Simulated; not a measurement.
Reaction (substitution at a C–C bond): `CCCC(C)=O` + `CCO` → `CCCOCC` + `CC=O`

Computed with an electronic-structure code on PBE0-D4/def2-TZVP structures; ΔE is electronic, products minus reactants. CCSD(T)/CBS adds triple-zeta CCSD(T) − MP2 to the extrapolated MP2 energy (def2 sets, frozen cores). This one scheme is used for every species. Functionals use def2-TZVPP. One conformer a species, not always the lowest.

CCSD(T)/CBS gives +58.8 kJ/mol.

Question: Another level gave +56.4 kJ/mol. Which?
A. MP2/def2-TZVPP
B. r2SCAN-D4/def2-TZVPP
C. HF/def2-TZVPP
D. PBE/def2-TZVPP

Answer: B. r2SCAN-D4 56.4, MP2/def2-TZVPP 61.0, HF/def2-TZVPP 46.2, PBE 52.1 kJ/mol.

Largest T1 diagnostic among the species: 0.014.

The D4 term adds +4.4 kJ/mol with B3LYP and +2.4 kJ/mol with PBE0; it sums over pairs of atoms, weighted by their polarisabilities, and B3LYP, whose exchange is more repulsive, gets the larger term. From PBE to PBE0 (25 % exact exchange), in def2-TZVPP and without D4, ΔE moves by +3.1 kJ/mol. In def2-TZVPP, CCSD(T) changes the Hartree–Fock value by +9.7 kJ/mol (the triples alone add +0.8 kJ/mol) and MP2 changes it by +14.8 kJ/mol.

B3LYP here is the variant with VWN-RPA as its local correlation; programs differ in this.

CCSD(T)/CBS has its own doubt, a few kJ/mol and more with outer-core shells, so smaller differences from it don't rank the levels.

Wall-clock times of runs on species here (7 to 18 atoms): PBE0-D4/def2-TZVPP single point (4 runs), 0.75 to 3.6 s each on 2 to 4 threads, plus one NVIDIA H100 GPU for 2 of the runs; PBE0-D4/def2-TZVP vibrational analysis (2 runs), 21 to 63 s each on 2 to 4 threads. They ran on AMD EPYC 7R13 or Arm Neoverse V1 (where recorded). Some hosts and some GPUs were shared, so the times are rough. The program was a development build.
